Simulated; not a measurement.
**CH4BS: composite energy at a relaxed geometry**

The task is a composite energy at a relaxed geometry, for CH4BS. SMILES: C[B]S.

Computed with the Python package of the program. The levels of theory stand in the script.

### Step 1. The structure

Bond lengths: C1–B2 1.523 Å, B2–S3 1.856 Å, C1–H4 1.101 Å, C1–H5 1.119 Å, C1–H6 1.130 Å, S3–H7 1.436 Å. Angles: C1–B2–S3 119.6°, B2–C1–H4 110.5°, B2–C1–H5 113.8°, B2–C1–H6 113.3°, H4–C1–H5 103.2°, H4–C1–H6 108.0°, H5–C1–H6 107.4°, B2–S3–H7 93.7°.

No structure file is read: the coordinates are typed or built in the script.

### Step 2. The code

Contents of ch4bs_composite.py:

```python
"""Relax CH4BS cheaply, then refine its energy."""

import itertools

import dft as az
from ase.data import atomic_numbers, covalent_radii
import numpy as np

BASIS_SET = "def2-SVP"
XC = "PBE0"

geometry_ang = [
    ("C", (-0.809, 0.3444, -0.1193)),
    ("B", (0.0031, -0.9437, -0.1027)),
    ("S", (1.8356, -0.8775, -0.3911)),
    ("H", (-1.5461, 0.3251, -0.9367)),
    ("H", (-0.2022, 1.2578, -0.3437)),
    ("H", (-1.3639, 0.5357, 0.8459)),
    ("H", (2.1437, -0.7098, 1.0018)),
]
ch4bs = az.Crystal.molecule()
for symbol, xyz in geometry_ang:
    ch4bs = ch4bs.atom(symbol, xyz)

calc = (
    ch4bs.calculation()
    .basis(gaussian=BASIS_SET)
    .functional(XC)
    .spin("collinear", total=1)
)
symbols = [site.symbol for site in ch4bs.cartesian_sites]
start = np.array([site.position_ang for site in ch4bs.cartesian_sites], dtype=float)
rep = calc.relax(force_tolerance=0.01).run(threads=1).report
end = np.array(rep["positions_ang"])
# pairs closer than 1.2 times the sum of covalent radii, before or after
radius = [covalent_radii[atomic_numbers[s]] for s in symbols]
span = lambda where, i, j: np.linalg.norm(where[i] - where[j])
bonded = [(i, j) for i, j in itertools.combinations(range(len(symbols)), 2) if min(span(start, i, j), span(end, i, j)) < 1.2 * (radius[i] + radius[j])]
print("pair        before    after (A)")
for i, j in bonded:
    print(f"{symbols[i]}{i}-{symbols[j]}{j}".ljust(10), f"{span(start, i, j):8.4f} {span(end, i, j):8.4f}")
for first, second in list(itertools.combinations(bonded, 2)):
    shared = set(first) & set(second)
    if shared and symbols[(j := shared.pop())] != "H":
        i, k = sorted((set(first) | set(second)) - {j})
        u, v = end[i] - end[j], end[k] - end[j]
        angle = np.degrees(np.arccos(np.clip(u @ v / np.linalg.norm(u) / np.linalg.norm(v), -1, 1)))
        print(f"final angle {symbols[i]}{i}-{symbols[j]}{j}-{symbols[k]}{k}: {angle:.2f} deg")

minimum = az.Crystal.molecule()
for symbol, place in zip(symbols, end):
    minimum = minimum.atom(symbol, place.tolist())
at_minimum = minimum.calculation().spin("collinear", total=1)
# MP2 extrapolated to the basis limit, plus the small-basis difference CCSD(T) - MP2
level = lambda method, basis: at_minimum.basis(gaussian=basis).correlation(method).run(threads=1).report
small, large, cluster = level("mp2", "cc-pVDZ"), level("mp2", "cc-pVTZ"), level("ccsd_t", "cc-pVDZ")
corr = lambda each: (each["free_energy_ev"] - each["reference_energy_ev"]) / 27.211386246
mp2_limit = (27 * corr(large) - 8 * corr(small)) / 19
pieces = {"HF / cc-pVTZ": large["reference_energy_ev"] / 27.211386246, "MP2 correlation, DZ-TZ limit": mp2_limit, "CCSD(T) - MP2 / cc-pVDZ": corr(cluster) - corr(small)}
for name, value in pieces.items():
    print(f"{name:32s} {value:14.6f} Ha")
print(f"{'sum':32s} {sum(pieces.values()):14.6f} Ha")
print("T1 diagnostic", round(cluster["correlation"]["coupled_cluster"]["t1_diagnostic"], 4))
```

### Step 3. What the engine is handed

The engine receives this input (first run):

```yaml
crystal:
  periodic: [false, false, false]
  atoms:
    - { symbol: C, position_ang: [-0.809, 0.3444, -0.1193] }
    - { symbol: B, position_ang: [0.0031, -0.9437, -0.1027] }
    - { symbol: S, position_ang: [1.8356, -0.8775, -0.3911] }
    - { symbol: H, position_ang: [-1.5461, 0.3251, -0.9367] }
    - { symbol: H, position_ang: [-0.2022, 1.2578, -0.3437] }
    - { symbol: H, position_ang: [-1.3639, 0.5357, 0.8459] }
    - { symbol: H, position_ang: [2.1437, -0.7098, 1.0018] }
basis:
  gaussian:
    orbitals: def2-SVP
hamiltonian:
  xc: pbe0
magnetization:
  spin_polarized: true
  initial_magnetization: 1.0
relax:
  f_tol: 0.01
```

### Step 4. Running it

The run is started by

```sh
$ python ch4bs_composite.py
```

Log:

```text
pair        before    after (A)
C0-B1        1.5228   1.5536
C0-H3        1.1008   1.1036
C0-H4        1.1193   1.1035
C0-H5        1.1297   1.1033
B1-S2        1.8562   1.7671
S2-H6        1.4364   1.3536
final angle B1-C0-H3: 109.32 deg
final angle B1-C0-H4: 114.95 deg
final angle B1-C0-H5: 109.69 deg
final angle C0-B1-S2: 127.71 deg
final angle H3-C0-H4: 108.35 deg
final angle H3-C0-H5: 105.66 deg
final angle H4-C0-H5: 108.46 deg
final angle B1-S2-H6: 99.01 deg
HF / cc-pVTZ                        -462.427284 Ha
MP2 correlation, DZ-TZ limit          -0.467977 Ha
CCSD(T) - MP2 / cc-pVDZ               -0.054164 Ha
sum                                 -462.949425 Ha
T1 diagnostic 0.0149
```

Run time: 61 s. Hardware: 1 thread of Arm Neoverse V2, shared host; peak memory 0.36 GiB.

### Step 5. The relaxation of run 0, step by step

Step by step:

```csv
step,E - E(step 1) (eV),largest force component (eV/Å)
1,0.0000,1.7104
2,-0.1901,0.5775
3,-0.2597,0.5274
4,-0.4346,0.8904
5,-0.6483,1.0718
6,-0.8328,0.8225
7,-0.8984,0.4603
8,-0.9066,0.7178
9,-0.9186,0.3730
10,-0.9303,0.2405
11,-0.9346,0.0381
12,-0.9347,0.0408
13,-0.9350,0.0391
14,-0.9351,0.0269
15,-0.9352,0.0239
16,-0.9352,0.0020
```

Step 1 is the start.

Before: Bond lengths: C1–B2 1.523 Å, B2–S3 1.856 Å, C1–H4 1.101 Å, C1–H5 1.119 Å, C1–H6 1.130 Å, S3–H7 1.436 Å. Angles: C1–B2–S3 119.6°, B2–C1–H4 110.5°, B2–C1–H5 113.8°, B2–C1–H6 113.3°, H4–C1–H5 103.2°, H4–C1–H6 108.0°, H5–C1–H6 107.4°, B2–S3–H7 93.7°.

After: Bond lengths: C1–B2 1.554 Å, B2–S3 1.767 Å, C1–H4 1.104 Å, C1–H5 1.104 Å, C1–H6 1.103 Å, S3–H7 1.354 Å. Angles: C1–B2–S3 127.7°, B2–C1–H4 109.3°, B2–C1–H5 114.9°, B2–C1–H6 109.7°, H4–C1–H5 108.4°, H4–C1–H6 105.7°, H5–C1–H6 108.5°, B2–S3–H7 99.0°.

Run 0 is this relaxation; the runs after it count from 1.

### Step 6. The engine's runs

One row for each of the 3 runs:

| run | basis | method | energy (eV) | <S²> | iterations in all | CPU time (s) |
| --- | --- | --- | --- | --- | --- | --- |
| 1 | cc-pVDZ | mp2 | -12591.6830 | 0.76 | 16 | 0.66 |
| 2 | cc-pVTZ | mp2 | -12594.9978 | 0.76 | 12 | 2.9 |
| 3 | cc-pVDZ | ccsd_t | -12593.1568 | 0.76 | 85 | 7.8 |

### Step 7. Outcome

| quantity | value |
| --- | --- |
| T1 diagnostic | 0.0149 |
| composite energy | -462.949425 Ha |
| runs compared | 3 |

**Reading.** The dearest, run 3, took some 12 times as long as run 1. A T1 diagnostic under about 0.02 supports a single-reference treatment, as here. Run 0: The relaxation took 15 moves; the largest shift is 1.010 Å, of atom 7 (H). So large a move can change the bonding: the results belong to the relaxed structure. What to keep in mind:
- The sum leaves out core correlation, relativity, the Hartree-Fock basis error and zero-point energy; a DZ-TZ extrapolation is rough.
- The species is open-shell (spin multiplicity 2).
- Inner cores stay frozen, so this is valence correlation.
- For Al to Cl the sets with a tight d function, cc-pV(X+d)Z, are usual.
- An extrapolation from small basis sets is rough.
